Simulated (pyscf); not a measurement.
Hydrogen abstraction by a hydrogen atom from ammonia bound to the silicon of HN=SiH₂: `[NH]=[SiH2]` + `[NH3]` + `[H]` [doublet] → `[NH][SiH2][NH2]` [doublet] + `[H][H]`

Gas phase, doublet surface, charge 0. Bonds broken: N8–H9. Bonds formed: Si2–N8, H5–H9. Optimised with ωB97X-D3(BJ)/def2-SVP in PySCF.

Transition state (Å):

```xyz
10

N      0.1226    -0.9553     2.4104
Si     0.7552     0.2579     1.5070
H     -0.7267    -0.8085     2.9528
H      0.1596    -1.2178    -0.3199
H      0.7407     0.5664    -2.2770
H      2.2027     0.1614     1.1723
H      0.3548     1.7024     1.5578
N      0.0438    -0.2001    -0.2410
H      0.4516     0.2407    -1.2103
H     -0.9689    -0.0354    -0.2599
```

One imaginary mode, 2351i cm⁻¹; descent along it reached the two sides named, in the forms told below.

| bond | change | reactant side (Å) | saddle | product side |
|---|---|---|---|---|
| N8–H9 | breaks | 1.023 | 1.140 | 2.7 |
| Si2–N8 | forms | 2.063 | 1.942 | 1.732 |
| H5–H9 | forms | 2.9 | 1.152 | 0.762 |

Electronic energies relative to the separated reactants (kJ/mol):

```csv
level,barrier,reaction energy,reverse barrier
ωB97X-D3(BJ)/def2-TZVP,-56.5,-261.6,205.1
PBE/def2-TZVP,-108.6,-223.6,115.0
r²SCAN/def2-TZVP,-116.5,-260.3,143.8
B3LYP-D3(BJ)/def2-TZVP,-99.5,-254.9,155.4
PBE0-D3(BJ)/def2-TZVP,-93.3,-250.0,156.7
M06-2X/def2-TZVP,-62.7,-257.7,195.0
ωB97M-D3(BJ)/def2-TZVP,-51.8,-248.4,196.6
HF/def2-TZVP,7.1,-286.9,294.0
```

With ωB97M-D3(BJ)/def2-TZVP energies and thermal terms (ideal gas, 1 atm, RRHO with modes under 100 cm⁻¹ raised to 100, one conformer, R ln 2 for chiral ones without a mode under 150 cm⁻¹), in kJ/mol:

| T (K) | ΔH‡ | ΔG‡ | ΔH | ΔG |
|---|---|---|---|---|
| 298 | -53.3 | 17.5 | -247.8 | -211.3 |
| 600 | -53.1 | 89.4 | -244.3 | -175.7 |
| 900 | -49.6 | 160.0 | -240.6 | -142.2 |
| 1200 | -45.2 | 229.3 | -237.5 | -109.9 |

On the reactant side the descent ends in an adduct with a N–Si contact, 95.1 kJ/mol under the separated species and 38.7 kJ/mol under the saddle at ωB97X-D3(BJ)/def2-TZVP. At every level but HF the saddle geometry lies under the separated reactants, since the path starts from this adduct (located at ωB97X-D3(BJ) alone). All levels in the table are single points on the ωB97X-D3(BJ)/def2-SVP geometry; the other functionals' own saddles were not searched for and may differ in place and height. What is counted as formed (N–Si) is already present as a longer contact in the reactant adduct; forming that adduct is a step of its own. HN=SiH₂ lies 76.0 kJ/mol over its isomer H₂N–SiH: [singlet] (electronic energy, ωB97M-D3(BJ)/def2-TZVP). •HN–SiH₂–NH₂ lies 77.2 kJ/mol over its isomer H₂N–SiH•–NH₂ (electronic energy, ωB97M-D3(BJ)/def2-TZVP). This is the saddle that the search found; another between the same sides may lie lower.
